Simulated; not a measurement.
Breaking the F1–F2 bond in F2 (multiplicity 1 held). Energies count from the point at 1.396 Å.


Restricted levels (R-, RO-) in cc, def2 and unpolarised 6-31G sets keep to the state of the molecule at rest. U- levels take the lowest unrestricted solution at each point, which mixes spins at long bonds. Active spaces are followed from rest. Curves can end on different states.

Frozen-core correlation.

Run with Gaussian orbitals. Values without a source in brackets are computed.

Energies in kJ/mol.

| R (Å) | R-HF/cc-pVTZ | U-PBE/cc-pVTZ | R-B3LYP/cc-pVTZ | SC-NEVPT2 on CASSCF(14,8)/cc-pVTZ | FIC-MRCISD+Q on CASSCF(14,8)/cc-pVTZ |
|---|---|---|---|---|---|
| 1.117 | 181 | 284 | 269 | 260 | 270 |
| 1.257 | 6 | 57 | 49 | 45 | 53 |
| 1.396 | 0 | 0 | 0 | 0 | 0 |
| 1.536 | 67 | 20 | 27 | 23 | 14 |
| 1.676 | 161 | 68 | 85 | 65 | 47 |
| 1.885 | 306 | 131 | 183 | 117 | 91 |
| 2.095 | 432 | 179 | 270 | 148 | 117 |
| 2.444 | 593 | 212 | 373 | 167 | 133 |
| 2.793 | 703 | 221 | 435 | 171 | 137 |
| 3.212 | 788 | 224 | 477 | 171 | 138 |
| 3.770 | 853 | 226 | 503 | 171 | 138 |
| 4.469 | 895 | 226 | 516 | 172 | 138 |
| 5.586 | 929 | 226 | 523 | 171 | 138 |

Doubts at one or more of the structures used: a restricted determinant that unrestricted orbitals would lower (R-HF/cc-pVTZ, R-B3LYP/cc-pVTZ); a spin-contaminated determinant (U-PBE/cc-pVTZ).
